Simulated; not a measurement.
Reaction: C2H4O2 (SMILES O=COC) → C2H3O2 (SMILES O(C=O)[CH2], doublet) + H (doublet) (the C-H bond breaks)
Each species at its own B3LYP-D3(BJ)/def2-TZVP minimum, one conformer.

Total energies in hartree. Open shells are spin-unrestricted; no spin-orbit coupling. Cores are frozen in correlated methods. No relativity. Where a partner has so few electrons that a lower coupled-cluster level is exact, that level stands in.

| species | HF/cc-pVTZ | CCSD(T)/cc-pVTZ | HF/cc-pVQZ | CCSD(T)/cc-pVQZ | CCSD(T)/cc-pVDZ | CCSDT(Q)/cc-pVDZ |
|---|---|---|---|---|---|---|
| 1: C2H4O2 (methyl formate, SMILES O(C=O)C) | -227.87667 | -228.72616 | -227.89377 | -228.79724 | -228.49069 | -228.49325 |
| 2: C2H3O2 (SMILES [CH2]OC=O, doublet) | -227.24307 | -228.05632 | -227.26014 | -228.12608 | -227.82669 | -227.82939 |
| 3: H (doublet) | -0.49981 | -0.49981 | -0.49995 | -0.49995 | -0.49928 | -0.49928 |

Task: Work out the bond dissociation energy (enthalpy at 298 K, B3LYP-D3(BJ) rigid-rotor harmonic-oscillator terms) in kcal/mol: take Hartree-Fock from cc-pVQZ, extrapolate the CCSD(T) correlation energy as X^-3 (X = 3, 4), and add CCSDT(Q) - CCSD(T) in cc-pVDZ. The further terms named in the bracket sum to -0.01239 hartree. 1 hartree = 627.51 kcal/mol.

Result: 
Species 1: correlation (64·(-0.90347) - 27·(-0.84949))/37 = -0.94286; step -0.00256; E1 = -227.89377 + (-0.94286) + (-0.00256) = -228.83919
Species 2: correlation (64·(-0.86594) - 27·(-0.81325))/37 = -0.90439; step -0.00270; E2 = -227.26014 + (-0.90439) + (-0.00270) = -228.16723
Species 3: correlation (64·(0.00000) - 27·(0.00000))/37 = 0.00000; step +0.00000; E3 = -0.49995 + (0.00000) + (+0.00000) = -0.49995
-1·E1 +1·E2 +1·E3 -0.01239 = 0.15962 hartree = 100.2 kcal/mol.
